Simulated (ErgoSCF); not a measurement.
# LiNH2 (SMILES [Li][NH2]), step by step

We compute a series of 12 runs (HF/def2-TZVP, SVWN5/6-31++G**, HF/6-311G**, UHF/6-311G**) of H2LiN. The setting varied is the sparse threshold, subspace error. 

The calculation is run with ErgoSCF 3.8.

12 further runs of the same task are left out: 12 set aside as unsound or not needed.

## 1. The system as given

The species is LiNH2 (4 atoms), meant as a singlet with charge 0. As SMILES, `[Li][NH2]`. The shape comes from GFN2-xTB, which is rough for such elements, and wasn't checked as a minimum.

Bond lengths: Li1–N2 1.688 Å, N2–H3 1.015 Å, N2–H4 1.015 Å. Angles: Li1–N2–H3 128.4°, Li1–N2–H4 128.8°, H3–N2–H4 102.8°.

## 2. The energy at HF/def2-TZVP (sparse threshold 1e-06) (run 1)

The input, geom.xyz:

```xyz
4

Li    -1.564820    -0.184090    -0.148090
N      0.104230     0.011490     0.010810
H      0.699800     0.716960    -0.411820
H      0.760800    -0.544360     0.549100
```

The input, job.ego:

```
set_nthreads(1)
charge = 0
mat.sparse_threshold = 1e-06
basis = "def2-TZVP"
tmpdir = "."
scf.max_number_of_iterations = 70
scf.output_mulliken_pop = 1
molecule "geom.xyz"
run "HF"
```

The basis set def2-TZVP is read from a file made from the Basis Set Exchange's data (not shown).

The run is started by

```sh
$ ergo job.ego
```

Standard output:

```text
[...]
INSC SCF_general constructor, number of basis functions: 57
[...]
INSC Energy   1 =         -9.76747529287
[...]
INDE PURIFICATION CONVERGED after 30 iterations
[...]
INDE PURIFICATION CONVERGED after 46 iterations
[...]
INDE PURIFICATION CONVERGED after 33 iterations
[...]
INDE PURIFICATION CONVERGED after 33 iterations
[...]
INDE E(LUMO) - E(HOMO) <=          0.39740313883 =         10.81389035783 eV
[...]
INSC Energy  14 =        -63.07706827976  ( diff     -0.000000000000668 )
[...]
RESC CONVERGED after  14 iterations.
RESC FINAL ENERGY:        -63.07706827976
[...]
INSC SCF: dipole_moment_x [atomic units] =      -1.83745394
INSC SCF: dipole_moment_y [atomic units] =      -0.21406455
INSC SCF: dipole_moment_z [atomic units] =      -0.17642798
[...]
```

It took 6.3 s on 1 thread of Arm Neoverse V2, shared host; peak memory 0.26 GiB.

## 3. A single-point energy at HF/def2-TZVP (sparse threshold 1e-08) (run 2)

geom.xyz is that of step 2.

Changes to job.ego since step 2:

```diff
@@ -2,3 +2,3 @@
 charge = 0
-mat.sparse_threshold = 1e-06
+mat.sparse_threshold = 1e-08
 basis = "def2-TZVP"
```

The basis set def2-TZVP is read from a file made from the Basis Set Exchange's data (not shown).

The run is started by

```sh
$ ergo job.ego
```

Standard output:

```text
[...]
INSC SCF_general constructor, number of basis functions: 57
[...]
INSC Energy   1 =         -9.76747529287
[...]
INDE PURIFICATION CONVERGED after 30 iterations
[...]
INDE PURIFICATION CONVERGED after 46 iterations
[...]
INDE PURIFICATION CONVERGED after 33 iterations
[...]
INDE PURIFICATION CONVERGED after 33 iterations
[...]
INDE E(LUMO) - E(HOMO) <=          0.39740320747 =         10.81389222562 eV
[...]
INSC Energy  14 =        -63.07706827976  ( diff     -0.000000000000711 )
[...]
RESC CONVERGED after  14 iterations.
RESC FINAL ENERGY:        -63.07706827976
[...]
INSC SCF: dipole_moment_x [atomic units] =      -1.83745369
INSC SCF: dipole_moment_y [atomic units] =      -0.21406452
INSC SCF: dipole_moment_z [atomic units] =      -0.17642796
[...]
```

Run time: 6.3 s. Hardware: 1 thread of Arm Neoverse V2, shared host; peak memory 0.26 GiB.

Runs 3 to 11 aren't shown in full; the table further down has their settings and results.

## 4. The doublet cation: a single-point energy at UHF/6-311G(d,p) (subspace error 1e-08) (run 12)

The input, ergo.in:

```
set_nthreads(1)
molecule_inline
Li    -2.95708123    -0.34787968    -0.27984954
N      0.19696615     0.02171295     0.02042794
H      1.32243034     1.35485804    -0.77822701
H      1.43770364    -1.02869131     1.03764862
EOF
spin_polarization = 1
scf.output_mulliken_pop = 1
scf.max_number_of_iterations = 70
basis = "6-311G**"
tmpdir = "."
charge = 1
scf.purification_subspace_err_limit = 1e-08
run "HF"
```

The basis set 6-311G** is read from a file made from the Basis Set Exchange's data (not shown).

The run is started by

```sh
$ ergo ergo.in
```

Standard output:

```text
[...]
INSC SCF_general constructor, number of basis functions: 48
[...]
INSC Energy   1 =        -21.05433207154
[...]
INDE PURIFICATION CONVERGED after 28 iterations
[...]
INDE PURIFICATION CONVERGED after 43 iterations
[...]
INDE PURIFICATION CONVERGED after 31 iterations
[...]
INDE E(LUMO) - E(HOMO) <=          0.71942964896 =         19.57667814835 eV
[...]
INSC Energy  14 =        -62.86442685115  ( diff     -0.000000000002004 )
[...]
RESC CONVERGED after  14 iterations.
RESC FINAL ENERGY:        -62.86442685115
RESC FINAL <S2> =          0.75769404852
[...]
INSC SCF: dipole_moment_x [atomic units] =      -1.72380029
INSC SCF: dipole_moment_y [atomic units] =      -0.20150516
INSC SCF: dipole_moment_z [atomic units] =      -0.16469126
[...]
```

Run time: 5.4 s. Hardware: 1 thread of Arm Neoverse V2, shared host; peak memory 0.26 GiB.

## 5. The series

| run | level | sparse threshold | subspace error | partner | energy (Eh) | dipole moment (D) | wall time |
| --- | --- | --- | --- | --- | --- | --- | --- |
| 1 | HF/def2-TZVP (sparse threshold 1e-06) | 1e-06 | – | base | -63.077068 | 4.72 | 6.3 s |
| 2 | HF/def2-TZVP (sparse threshold 1e-08) | 1e-08 | – | base | -63.077068 | 4.72 | 6.3 s |
| 3 | HF/def2-TZVP (sparse threshold 1e-10) | 1e-10 | – | base | -63.077068 | 4.72 | 6.6 s |
| 4 | SVWN5/6-31++G** (spherical functions, sparse threshold 1e-06) | 1e-06 | – | base | -62.870308 | 4.33 | 8.4 s |
| 5 | SVWN5/6-31++G** (spherical functions, sparse threshold 1e-08) | 1e-08 | – | base | -62.870308 | 4.33 | 8.4 s |
| 6 | SVWN5/6-31++G** (spherical functions, sparse threshold 1e-10) | 1e-10 | – | base | -62.870308 | 4.33 | 8.1 s |
| 7 | HF/6-311G** (subspace error 0.0001) | – | 0.0001 | base | -63.068150 | 4.45 | 3.3 s |
| 8 | UHF/6-311G** (subspace error 0.0001) | – | 0.0001 | cation | -62.864427 | – | 5.4 s |
| 9 | HF/6-311G** (subspace error 1e-06) | – | 1e-06 | base | -63.068150 | 4.45 | 3.3 s |
| 10 | UHF/6-311G** (subspace error 1e-06) | – | 1e-06 | cation | -62.864427 | – | 5.4 s |
| 11 | HF/6-311G** (subspace error 1e-08) | – | 1e-08 | base | -63.068150 | 4.45 | 3.6 s |
| 12 | UHF/6-311G** (subspace error 1e-08) | – | 1e-08 | cation | -62.864427 | – | 5.4 s |

## 6. Results

| quantity | value |
| --- | --- |
| doublet cation, run 12: total energy | -62.86443 Eh |
| doublet cation, run 12: ⟨S²⟩ | 0.758 |
| vertical ionisation energy (to the doublet cation), HF/6-311G** (run 7, subspace error 0.0001) | 5.544 eV |
| vertical ionisation energy (to the doublet cation), HF/6-311G** (run 9, subspace error 1e-06) | 5.544 eV |
| vertical ionisation energy (to the doublet cation), HF/6-311G** (run 11, subspace error 1e-08) | 5.544 eV |

In words: At HF/6-311G**: removing an electron at fixed nuclei costs 5.54 eV (535 kJ/mol). At HF/6-311G**: the vertical ionisation energy comes to 5.54 eV (535 kJ/mol). At HF/6-311G**: the vertical ionisation energy comes to 5.54 eV (128 kcal/mol). All runs together took 71 s, the longest 8.4 s.
